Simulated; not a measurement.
## Reading a saddle point

A first-order saddle point of CH₅FN₂O, singlet, PBE0-D4/def2-TZVP, with one imaginary mode of 526i cm⁻¹:

```xyz
10
angstrom
H 0.3866 -1.4675 0.5078
N 0.0133 -1.1101 -0.4815
C -0.1694 0.1797 -0.4427
O -0.5683 0.7965 -1.5540
N 0.0364 0.8133 0.6944
H 0.4169 0.0981 1.4413
F 0.7643 -1.2184 1.7980
H -0.2277 -1.6179 -1.3132
H -0.7888 1.7147 -1.3683
H 0.1367 1.8116 0.7183
```

Computed with an electronic-structure code (basis: def2-TZVPP and def2-QZVPP); correlated methods freeze the cores. Extrapolation: Hartree–Fock as exp(−7.88 √X), correlation as X^−2.97.

Which contacts change along the imaginary mode, and what lies on either side? (A judgement: the text doesn't fix the answer.)

By the calculation: The step is CH₄N₂O ([NH][C]([NH2])[OH]) + HF → CH₄N₂O ([NH][C]([NH2])[OH]) + HF, with the molecules in contact on both sides. Shortening one way: H1–F7, N5–H6; lengthening the same way: H1–N2, H6–F7.
| pair | one side (Å) | saddle (Å) | other side (Å) |
| --- | --- | --- | --- |
| H1–F7 | 2.09 | 1.37 | 0.99 |
| N5–H6 | 1.55 | 1.10 | 1.02 |
| H1–N2 | 1.01 | 1.12 | 1.54 |
| H6–F7 | 0.98 | 1.41 | 2.05 |

Which side is lower, and how far does the saddle lie above each? (To be estimated.)

The calculation gives: The side with H1–N2, H6–F7 short is lower by 0.048 eV; the saddle lies 0.415 eV above it and 0.367 eV above the other (CCSD(T) at an estimated basis limit (MP2 extrapolated from triple and quadruple zeta, plus CCSD(T) − MP2 in triple zeta); electronic energies).

T1 diagnostic: at most 0.014.

Labels in which every atom is bracketed show which atoms are joined, not bond orders.

For scale, one of the runs: CCSD(T)/def2-TZVPP, 225 basis functions (an equivalent command: `dft run in.yaml --threads 4`). Hardware: 4 CPU threads, shared host. Wall time 97 s; peak host memory 4.1 GiB.
